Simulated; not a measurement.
Consider the isomerisation: `c1cnoc1` → `C#COC=N`.

Gas-phase electronic energies from the program, PBE0-D4/def2-TZVP geometries. CCSD(T)/CBS is the MP2 limit (def2-TZVPP, def2-QZVPP) plus CCSD(T) − MP2 in def2-TZVPP, frozen cores. Functionals use def2-TZVPP. B3LYP here is the variant with VWN-RPA as its local correlation; programs differ in this. One conformer a species, not always the lowest.

`c1cnoc1`:

```xyz
8

C     0.379   -0.199    0.653
C    -0.971   -0.404    0.280
N    -1.230    0.076   -0.902
O    -0.051    0.617   -1.349
C     0.889    0.447   -0.420
H     0.880   -0.483    1.562
H    -1.763   -0.887    0.835
H     1.868    0.833   -0.658
```

`C#COC=N`:

Cartesian coordinates in Å:
```
C -1.718 -0.778 -0.561
C -0.715 -0.150 -0.738
O 0.371 0.533 -0.936
C 1.244 0.652 0.150
N 1.105 0.179 1.291
H -2.618 -1.331 -0.433
H 2.095 1.243 -0.169
H 0.236 -0.348 1.396
```

```csv
level,ΔE (kJ/mol),difference from CCSD(T)/CBS
r2SCAN-D4,143.2,19.0
BHLYP-D4,118.3,-5.9
ωB97M-V,128.5,4.3
B2PLYP,121.7,-2.5
B3LYP,118.7,-5.5
RPA@PBE/def2-TZVPP,131.9,7.7
CCSD/def2-SVP,123.1,-1.1
CCSD(T)/def2-SVP,130.2,6.0
CCSD(T)/def2-TZVPP,124.9,0.7
CCSD/CBS(def2),116.2,-8.0
CCSD(T)/CBS,124.2,0
```

Task: What do rigid-rotor, harmonic-oscillator terms from PBE0-D4/def2-TZVP frequencies (298.15 K, 1 bar) make of the CCSD(T)/CBS value? (Estimate.)

Result: Computed: ΔZPE = -9.5 kJ/mol, ΔH = +118.6 kJ/mol, ΔS = 27 J/(mol·K), ΔG = +110.5 kJ/mol.

Largest T1 diagnostic among the species: 0.016.

In def2-TZVPP, CCSD(T) changes the Hartree–Fock value by +37.3 kJ/mol (the triples alone add +7.9 kJ/mol) and MP2 changes it by +45.6 kJ/mol. Leaving LDA and LC-ωPBE aside and taking each functional with its dispersion term where it has one, the values, not all of them listed here, spread over 29.1 kJ/mol, from BLYP-D4 to HSE06-D4. LDA lies +20.4 kJ/mol from PBE without D4.

CCSD(T)/CBS has its own doubt, a few kJ/mol and more with outer-core shells, so smaller differences from it don't rank the levels.

Wall times of runs on species here (8 atoms): BLYP-D4/def2-TZVPP single point (2 runs), 1 to 2.3 s each; PBE0-D4/def2-TZVPP single point (2 runs), 1.2 to 2.9 s each; CCSD(T)/def2-SVP single point (2 runs), 1.8 to 3.7 s each; wB97M-V/def2-TZVPP single point (2 runs), 4.5 to 10 s each; PBE0-D4/def2-TZVP relaxation (2 runs), 10 to 26 s each; PBE0-D4/def2-TZVP vibrational analysis (2 runs), 50 s to 1.8 min each. They ran on 2 to 4 threads of Arm Neoverse V1 or Arm Neoverse V2. The hosts were shared, and the program was a development build.
